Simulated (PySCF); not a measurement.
**1-Chloro-1-fluoroethylene: full NMR table**

| Item | Value |
| --- | --- |
| Formula | C2H2ClF |
| SMILES | C=C(F)Cl |
| InChI | InChI=1S/C2H2ClF/c1-2(3)4/h1H2 |
| Point group of the computed structure | Cs |
| Degrees of unsaturation | 1 |
| Carbon signals | 2 |
| Proton signals | 2 |

Mapped SMILES: `[CH2:1]=[C:2]([F:3])[Cl:4]`; H(Xn) means a hydrogen on atom n. Ha(C1) is cis to F3; Hb(C1) is trans to F3.

A single conformation, no solvent model, non-relativistic Hamiltonian. GIAO B97-2/pcSseg-2 shieldings; geometry: PBE0-D3(BJ)/def2-TZVP; PySCF 2.14.

Scale: $^{1}$H (31.64 ppm), $^{13}$C (185.38 ppm) against TMS; $^{19}$F (175.98 ppm) vs CFCl3 (reference shieldings calculated alike).

| carbon | δC, type | δH (multiplicity) | HMBC from (2–3 bonds) | span of the C tensor (ppm) |
| --- | --- | --- | --- | --- |
| C1 | 94.7, CH2 | Hb(C1) 4.70 (m); Ha(C1) 4.89 (m) | – | 155 |
| C2 | 167.8, C | – | Ha(C1), Hb(C1) | 162 |

Other nuclei:
```tsv
atoms	nucleus	environment	δ (ppm)	σ (ppm)
F3	$^{19}$F	vinylic fluorine	-63.5	239.5
```

Carbon types of the structure: 1 × C, 1 × CH2, which accounts for all hydrogens. δC 167.8: fully substituted alkene carbon. δC 94.7: terminal =CH2 carbon. δH 4.89, 4.70: hydrogen on a terminal =CH2 carbon; olefinic region.

Carbons that carry Cl, above all several Cl atoms, come out too deshielded, partly because spin–orbit coupling is missing. Splittings by $^{19}$F in the carbon and heteronuclear signals aren't shown, as no couplings were computed. Shifts are as computed. Against solution values, carbons near 30 ppm lie about +3 ppm off and those near 130 ppm about +7 ppm; carbons on Cl a further +5 ppm. Of 1211 compounds with measured shifts, 218 miss one by over three times the rms of a fit or turn the order of signals round; such compounds aren't used in these exercises. Unscaled 19F shifts against computed CFCl3 carry errors that often reach 10 to 50 ppm. Multiplicities follow the n + 1 count of equivalent neighbours, as no J values were calculated; m marks all less simple cases, F and P coupling included.

Time and hardware: the B97-2/pcSseg-2 NMR shielding run behind this (6 atoms in its input) took 8.9 s of wall time on one thread of Arm Neoverse V1, with a peak memory of 0.74 GiB. The host was shared with other jobs, which can slow a run.
